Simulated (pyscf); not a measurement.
## Hydrogen exchange through an ion pair: H₂N–InH₂ + NH₃ → H₂N–InH₂ + NH₃

Gas phase, singlet surface, charge 0. Bonds broken: In2–H5, N7–H8. Bonds formed: In2–H8, H5–N7. PySCF, gas phase, ωB97X-D3(BJ)/def2-SVP geometries. Correlated levels are frozen-core, on RHF or UHF. ΔMP2 is the change of the MP2 total energy from the triple- to the quadruple-zeta basis.

Transition state (Å):

```xyz
10

N     -0.1124    -1.6028    -1.1689
In     1.0669    -0.4496     0.0706
H      0.2159    -2.0720    -2.0079
H     -1.1015    -1.7875    -1.0354
H      0.2323     1.4239     1.8661
H      2.6471    -0.5760    -0.7701
N     -0.0728     1.0693     2.8138
H      0.1024     0.0554     2.5709
H      0.5442     1.3993     3.5676
H     -1.0663     1.2595     3.0002
```

One imaginary mode, 508i cm⁻¹; descent along it reached the two sides named, in the forms told below. At the saddle N7 holds four hydrogens and both In–H contacts are long: it is an ion pair of the kind NH₄⁺ and [H₂N–InH]⁻, in which the ammonium turns to hand back another hydrogen. The product side is an unrelaxed point of the descent, with its new In–H bond still compressed; relaxed, it is the same molecule as the reactant.

| bond | change | reactant side (Å) | saddle | product side, unrelaxed |
|---|---|---|---|---|
| In2–H5 | breaks | 1.738 | 2.7 | 5.4 |
| N7–H8 | breaks | 1.026 | 1.057 | 3.0 |
| In2–H8 | forms | 3.3 | 2.7 | 1.555 |
| H5–N7 | forms | 2.8 | 1.057 | 0.988 |

Electronic energies relative to the separated reactants (eV):

| level | barrier | reaction energy | reverse barrier |
|---|---|---|---|
| ωB97X-D3(BJ)/def2-TZVP | 1.78 | 0.00 | 1.78 |
| PBE/def2-TZVP | 1.33 | 0.00 | 1.33 |
| r²SCAN/def2-TZVP | 1.57 | 0.00 | 1.57 |
| B3LYP-D3(BJ)/def2-TZVP | 1.47 | 0.00 | 1.47 |
| PBE0-D3(BJ)/def2-TZVP | 1.47 | 0.00 | 1.47 |
| M06-2X/def2-TZVP | 1.69 | 0.00 | 1.69 |
| ωB97M-D3(BJ)/def2-TZVP | 1.67 | 0.00 | 1.67 |
| HF/def2-TZVP | 2.10 | 0.00 | 2.10 |
| MP2/def2-QZVPP | 1.62 | 0.00 | 1.62 |
| CCSD/def2-TZVPP | 1.81 | 0.00 | 1.81 |
| CCSD(T)/def2-TZVPP | 1.73 | 0.00 | 1.73 |
| CCSD(T)/def2-TZVPP + ΔMP2(QZVPP) | 1.68 | 0.00 | 1.68 |

With CCSD(T)/def2-TZVPP + ΔMP2(QZVPP) energies and thermal terms (ideal gas, 1 atm, RRHO with modes under 100 cm⁻¹ raised to 100, one conformer, R ln 2 for chiral ones without a mode under 150 cm⁻¹), in eV:

| T (K) | ΔH‡ | ΔG‡ | ΔH | ΔG |
|---|---|---|---|---|
| 298 | 1.81 | 2.15 | 0.00 | 0.00 |
| 600 | 1.80 | 2.50 | 0.00 | 0.00 |
| 900 | 1.81 | 2.85 | 0.00 | 0.00 |
| 1200 | 1.82 | 3.19 | 0.00 | 0.00 |

On the reactant side the descent ends in an adduct with a In–N contact (not fully relaxed), 0.51 eV under the separated species and 2.30 eV under the saddle at ωB97X-D3(BJ)/def2-TZVP. The products are the same two molecules, so they can form the same adduct. The same reactants have a lower exit, to H₂N–InH–NH₂ + H₂ (barrier +1.07 eV at ωB97M-D3(BJ), against +1.67 eV here). This is the saddle that the search found; another between the same sides may lie lower. The CCSD(T) − MP2 part came from the unnamed code, without density fitting, on the same reference. The frozen core leaves the outer d or s,p core shells of the metals and heavy elements correlated in the MP2 and CC values, and def2-TZVPP describes them poorly, which can shift differences by a few kcal/mol. Elements past Kr carry the def2 core potentials, without spin-orbit coupling.
